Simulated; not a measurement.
Program: an electronic-structure code.

input.yaml

```yaml
crystal:
  periodic: [false, false, false]
  atoms:
    - { symbol: C, position_ang: [-0.474556, -0.680815, 0.863131] }
    - { symbol: O, position_ang: [0.842516, -0.419527, 0.325181] }
    - { symbol: S, position_ang: [1.152889, 1.092261, -0.130273] }
    - { symbol: C, position_ang: [0.52574, 1.095022, -1.690765] }
    - { symbol: "N", position_ang: [-0.016643, 1.159721, -2.714663] }
    - { symbol: H, position_ang: [-0.735826, 0.047004, 1.613847] }
    - { symbol: H, position_ang: [-0.334973, -1.649718, 1.433882] }
    - { symbol: H, position_ang: [-1.194563, -0.751073, 0.06654] }
basis:
  gaussian: { orbitals: "6-31G*" }
hamiltonian:
  xc: { name: BHLYP }
  dispersion: d4
md:
  timestep: 0.25
  n_steps: 25
  ensemble: nvt_nose_hoover
  temperature: 300.0
  initial_velocities: maxwell_boltzmann
  seed: 783376
  nose_hoover: { tau: 100.0, chain_length: 5 }
  dt: 0.5
scf:
  lower_state_search: "off"
```

Command:

```bash
$ dft run input.yaml --threads 1 --pin off --max-ram 2048MiB --backend cpu --events-out ev --progress --plain --runs-dir out
```

Question: What happens when this is run?

Answer: The program refused the input.

```
Error: YAML parse error: error: line 25 column 3: unknown field `dt`, expected one of timestep, n_steps, ensemble, temperature, temperature_schedule, friction, pressure, stress_2d, fix_cell, beads, quantum_up_to, nose_hoover, initial_velocities, initial_site_velocities, seed, constraints, density_extrapolation, masses
  --> <input>:25:3
   |
23 |   seed: 783376
24 |   nose_hoover: { tau: 100.0, chain_length: 5 }
25 |   dt: 0.5
   |   ^ unknown field `dt`, expected one of timestep, n_steps, ensemble, temperature, temperature_schedule, friction, pressure, stress_2d, fix_cell, beads, quantum_up_to, nose_hoover, initial_velocities, initial_site_velocities, seed, constraints, density_extrapolation, masses
26 | scf:
27 |   lower_state_search: "off"
```

The BHLYP-D4/6-31G* dynamics run behind this (8 atoms in its input) lasted 0.02 s of wall time on one thread of Arm Neoverse V2. The host was shared, so the time is rough. The program was a development build.
